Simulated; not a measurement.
**AlH3 (triplet): inputs that go wrong at distance Al1–H2 = 5.502 Å**

2 inputs are run for AlH3 (triplet) as typed; the log has to tell whether the result can be used and what must change.

The runs use an electronic-structure code, Gaussian basis; the settings change from run to run.

16 further runs of the same task are left out: 12 that didn't finish, 4 set aside as unsound or not needed.

### Step 1. The geometry

The geometry derives from a PBE0/def2-TZVP stationary point (not a proven minimum). One bond is set to the value named and the two fragments are kept rigid.

4 atoms, charge 0, spin multiplicity 3.

Atoms are counted from 1 here; the program's logs count them from 0.

Bond lengths: Al1–H3 1.843 Å, Al1–H4 1.843 Å, H3–H4 0.841 Å. Angles: H3–Al1–H4 26.4°, Al1–H3–H4 76.8°, Al1–H4–H3 76.8°.

### Step 2. Input 1

The input, in.yaml:

```yaml
crystal:
  periodic: [false, false, false]
  atoms:
    - {symbol: Al, position_ang: [0.000000, 0.194037, -0.041200]}
    - {symbol: H, position_ang: [0.000000, -4.813883, -2.319959]}
    - {symbol: H, position_ang: [0.420650, -0.190149, 1.711424]}
    - {symbol: H, position_ang: [-0.420650, -0.190149, 1.711424]}
basis:
  gaussian: {orbitals: STO-3G}
magnetization: {spin_polarized: false, initial_magnetization: 2}
hamiltonian: {xc: pbe0}
correlation: {method: sc_nevpt2, electrons: outside_noble_gas, active_space: {window: {electrons: 4, orbitals: 4}}}
accuracy: high
scf: {lower_state_search: off}
```

The run is started by

```bash
$ dft run in.yaml --threads 1 --pin off --events-out ev --progress --plain --max-ram 2393MiB
```

Output:

```text
Error: invalid value for `correlation.active_space`: it starts from restricted Hartree–Fock orbitals; set hamiltonian.xc: hf without magnetization.spin_polarized
```

Run time: 0.03 s. Hardware: 1 thread of Arm Neoverse V1, shared host.

Diagnosis: The run was refused. An active space is asked on a functional's orbitals. Cure: start from Hartree-Fock.

### Step 3. Input 2

The input, in.yaml:

```yaml
crystal:
  periodic: [false, false, false]
  atoms:
    - {symbol: Al, position_ang: [0.000000, 0.194037, -0.041200]}
    - {symbol: H, position_ang: [0.000000, -4.813883, -2.319959]}
    - {symbol: H, position_ang: [0.420650, -0.190149, 1.711424]}
    - {symbol: H, position_ang: [-0.420650, -0.190149, 1.711424]}
basis:
  gaussian: {orbitals: STO-3G}
magnetization: {spin_polarized: false, initial_magnetization: 2}
correlation: {active_space: {window: {electrons: 2, orbitals: 5}}}
nroots: 3
```

Same command.

Output:

```text
Error: YAML parse error: error: line 12 column 1: unknown field `nroots`, expected one of crystal, accuracy, basis, kpoints, hamiltonian, magnetization, projection, total_charge, correlation, batch, efield, external_charges, scf, relax, neb, saddle, md, ramp, phonons, dielectric, real_time, elastic, magnetic_configurations, gw, evaluate, workflow, output, checkpoint, execution
  --> <input>:12:1
   |
10 | magnetization: {spin_polarized: false, initial_magnetization: 2}
11 | correlation: {active_space: {window: {electrons: 2, orbitals: 5}}…
12 | nroots: 3
   | ^ unknown field `nroots`, expected one of crystal, accuracy, basis, kpoints, hamiltonian, magnetization, projection, total_charge, correlation, batch, efield, external_charges, scf, relax, neb, saddle, md, ramp, phonons, dielectric, real_time, elastic, magnetic_configurations, gw, evaluate, workflow, output, checkpoint, execution
```

Wall time 0.03 s (1 thread of Arm Neoverse V1, shared host).

**Diagnosis.** The run was refused. The input holds a key that the program doesn't read here. Cure: remove it or spell it as the reference does.

### Step 4. How the runs ended

```csv
input,level,ended,cause,time
1,"NEVPT2(4,4)/STO-3G",refused,an active space is asked on a functional's orbitals,0.03 s
2,"CASSCF(2,5)/STO-3G",refused,the input holds a key that the program doesn't read here,0.03 s
```

2 refused.
